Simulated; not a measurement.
Other spins and charges of Cl–B–GeH, quartet at one geometry

Geometry (PBE0/def2-TZVP stationary point for this spin, not checked as a minimum):

```xyz
4

Cl    0.0000   -0.1018    2.1610
B     0.0000    0.7916    0.6861
Ge    0.0000   -0.0782   -1.1229
H     0.0000    0.7246   -2.4453
```

Basis cc-pVDZ. Correlated methods freeze the noble-gas cores and the filled d shells of p-block atoms. R marks a restricted (for open shells ROHF) determinant, U an unrestricted one. No spin–orbit coupling is included, and no scalar relativity.

Gaps are energies of the second state less the first, at fixed atoms, for a selection of the levels run; each method lands on the state that its own search finds for that charge and spin.

Unrestricted rows (U, and Kohn–Sham where it breaks symmetry) aren't spin-pure: their determinants' ⟨S²⟩ exceeds S(S+1) by up to 0.75, so they mix in states of higher spin. HF rows: UHF is the lowest solution found. Coupled cluster chose its determinant by a search with trial CCSD, here up to 0.04 eV above the lowest Hartree–Fock solution of its kind, and MP2 stands on that determinant too. For open shells CISD is restricted-active-space CI with the open shells as a complete middle space. A value is left out where its run failed or describes another state than the reference as far as symmetry and spin tell, or, spin-broken singlets apart, can't be checked.

PBE gives 10.925 eV for removing an electron, to the quintet. Estimate what UCCSDT(Q) gives in cc-pVDZ.

UCCSDT(Q) in cc-pVDZ gives 11.101 eV, so against it PBE is off by -0.176 eV, of which a good part can be the reference's own basis and frozen-core error.

| level | gap (eV) | error (meV) |
| --- | --- | --- |
| UHF | 10.837 | -264 |
| UMP2 | 11.237 | 136 |
| UCCSD | 11.183 | 82 |
| UCCSD(T) | 11.131 | 30 |
| BCCD(T)* | 11.132 | 31 |
| UCCSDT | 11.111 | 10 |
| r2SCAN | 11.073 | -28 |
| PBE0 | 11.216 | 115 |
| B3LYP | 11.189 | 88 |
| wB97M-V | 11.449 | 348 |
| B2PLYP | 11.192 | 91 |
| RPA-PBE | 11.006 | -95 |

An asterisk marks runs whose energy the program itself flagged as in doubt.

Doublet less quartet: -1.389 eV at UCCSDT(Q).

Large singles or doubles amplitudes warn of static correlation in the Cl–B–GeH doublet.

```json
{"level": "UMP2", "gap (eV)": "-0.769", "error (meV)": "620", "⟨S²⟩ where 0.1 over S(S+1) (first / second)": "– / 1.50"}
{"level": "UCCSD(T)", "gap (eV)": "-1.273", "error (meV)": "116", "⟨S²⟩ where 0.1 over S(S+1) (first / second)": "– / 1.50"}
{"level": "BCCD(T)", "gap (eV)": "-1.350", "error (meV)": "39", "⟨S²⟩ where 0.1 over S(S+1) (first / second)": "– / –"}
{"level": "UCCSDT", "gap (eV)": "-1.355", "error (meV)": "34", "⟨S²⟩ where 0.1 over S(S+1) (first / second)": "– / 1.50"}
{"level": "PBE", "gap (eV)": "-1.476", "error (meV)": "-87", "⟨S²⟩ where 0.1 over S(S+1) (first / second)": "– / –"}
{"level": "PBE0", "gap (eV)": "-1.210", "error (meV)": "179", "⟨S²⟩ where 0.1 over S(S+1) (first / second)": "– / –"}
{"level": "B3LYP", "gap (eV)": "-1.455", "error (meV)": "-66", "⟨S²⟩ where 0.1 over S(S+1) (first / second)": "– / –"}
{"level": "wB97M-V", "gap (eV)": "-1.324", "error (meV)": "65", "⟨S²⟩ where 0.1 over S(S+1) (first / second)": "– / –"}
{"level": "B2PLYP", "gap (eV)": "-1.297", "error (meV)": "92", "⟨S²⟩ where 0.1 over S(S+1) (first / second)": "– / 1.01"}
{"level": "RPA-PBE", "gap (eV)": "-1.503", "error (meV)": "-114", "⟨S²⟩ where 0.1 over S(S+1) (first / second)": "– / –"}
```

PBE gives 7.059 eV for removing an electron, to the triplet. Estimate what UCCSDT(Q) gives in cc-pVDZ.

UCCSDT(Q) in cc-pVDZ gives 7.025 eV, so against it PBE is off by 0.034 eV, of which a good part can be the reference's own basis and frozen-core error.

```csv
level,gap (eV),error (meV)
UHF,7.231,206
CISD,7.183,158
UCCSD,7.122,97
UCCSD(T),7.043,18
BCCD(T),7.040,15
UCCSDT,7.031,6
B3LYP,7.164,139
wB97M-V,7.122,97
B2PLYP,7.083,58
RPA-PBE,7.013,-12
```

Sextet less quartet: 5.745 eV at UCCSDT(Q).

| level | gap (eV) | error (meV) |
| --- | --- | --- |
| UHF | 5.336 | -409 |
| CISD | 5.693 | -52 |
| UCCSD | 5.742 | -3 |
| UCCSD(T) | 5.750 | 5 |
| UCCSDT | 5.749 | 4 |
| r2SCAN | 5.450 | -295 |
| PBE0 | 5.624 | -121 |
| B3LYP | 5.789 | 44 |
| wB97M-V | 6.030 | 285 |
| RPA-PBE | 5.659 | -86 |

In so small a basis the reference is far from its limit while semilocal and hybrid functionals are nearer theirs (RPA and double hybrids share part of the reference's basis error), so the functionals' errors here hold much of the reference's basis and frozen-core error, which can add to them or hide them.

Full CI isn't at hand for all of this; UCCSDT(Q) serves as the reference, and is uncertain by the last step of the cluster series or more. The frozen core follows each run's orbitals, which can shift R against U totals by a few meV for light atoms and by up to 0.1 eV past Ca.

Timing: 115 timed runs behind this (inputs of 4 atoms) took 1.1 s to 2.1 min of wall time each (median 5.5 s), on one thread of Intel Xeon Platinum 8488C. Of these: B3LYP/cc-pVDZ (7 runs), 2.1 to 3.8 s each; PBE/cc-pVDZ (7 runs), 1.6 to 6.5 s each; B97M-V/cc-pVDZ, 5.5 s; r2SCAN/cc-pVDZ (7 runs), 3.3 to 17 s each; BCCD(T)/cc-pVDZ (7 runs), 4.5 to 38 s each; CCSDT(Q)/cc-pVDZ (14 runs), 55 s to 2.1 min each. Launch command: `dft run in.yaml --threads 1 --pin off --events-out ev --progress --plain --max-ram 2393MiB`. Each time covers all that its run computed. The hosts were shared with other jobs. The program was a development build.
